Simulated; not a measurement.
Species: BNH2F2, net charge 0, singlet state. SMILES: B(F)(F)N
Geometry: optimised at B3LYP-D3(BJ)/def2-TZVP.

Wanted: enthalpy of formation at 298 K, in kcal/mol. Set-up: non-relativistic; open shells spin-unrestricted; frozen cores in correlated levels; dispersion terms only where a functional's name holds one; spin-orbit terms left out. CBS(X,Y): correlation extrapolated as X^-3; Hartree-Fock from the larger set. [CCSD(T)-MP2]/basis is that difference in the basis named. First-principles rows: single points at B3LYP-D3(BJ) geometries, with unscaled harmonic terms from B3LYP/6-31G* at its own minima, enthalpies of formation by atomisation with measured atoms.

| species | coefficient | E at HF/STO-3G, Eh | E at PBE0/def2-TZVPD, Eh | H(298 K) - E, kcal/mol |
|---|---|---|---|---|
| NB(F)F | +1 | -275.50822 | -280.50239 | 26.30 |
| B atom | -1 | -24.14899 | -24.61833 | - |
| F atom | -2 | -97.98651 | -99.67703 | - |
| H atom | -2 | -0.46658 | -0.50104 | - |
| N atom | -1 | -53.71901 | -54.54388 | - |

The atoms take no thermal term, since their enthalpies of formation at 0 K are used: the result is the sum of coefficient times E, plus the molecule's thermal term, plus number times (enthalpy of formation minus H(298) - H(0)) over the atoms. Measured values of the atoms (G2/97 table in ASE), kcal/mol:

```
atom  number  enthalpy of formation of the gas at 0 K  H(298) - H(0) of the element's standard state
----  ------  ---------------------------------------  ---------------------------------------------
B          1                                   136.20                                           0.29
F          2                                    18.47                                           1.05
H          2                                    51.63                                           1.01
N          1                                   112.53                                           1.04
```

Coupled cluster is a level with limits of its own, used here on species with T1 under 0.025 (0.045 for open shells) and stable references: RI-MP2/CBS(aug-cc-pVTZ,aug-cc-pVQZ)+[CCSD(T)-MP2]/aug-cc-pVTZ. Value to compare with, RI-MP2/CBS(aug-cc-pVTZ,aug-cc-pVQZ)+[CCSD(T)-MP2]/aug-cc-pVTZ: -210.3 kcal/mol. 1 Eh = 627.5095 kcal/mol.

Problem. Work the quantity out at each level, and compare with RI-MP2/CBS(aug-cc-pVTZ,aug-cc-pVQZ)+[CCSD(T)-MP2]/aug-cc-pVTZ.

Solution. 
- HF/STO-3G: the sum of coefficient times E is -0.73404 Eh, or -460.62 kcal/mol; the thermal terms add 26.30; the atoms' measured terms add 383.48. Result: -50.8 kcal/mol. Its difference against RI-MP2/CBS(aug-cc-pVTZ,aug-cc-pVQZ)+[CCSD(T)-MP2]/aug-cc-pVTZ is 159.5 kcal/mol.
- PBE0/def2-TZVPD: the sum of coefficient times E is -0.98404 Eh, or -617.49 kcal/mol; the thermal terms add 26.30; the atoms' measured terms add 383.48. Result: -207.7 kcal/mol. Its difference against RI-MP2/CBS(aug-cc-pVTZ,aug-cc-pVQZ)+[CCSD(T)-MP2]/aug-cc-pVTZ is 2.6 kcal/mol.
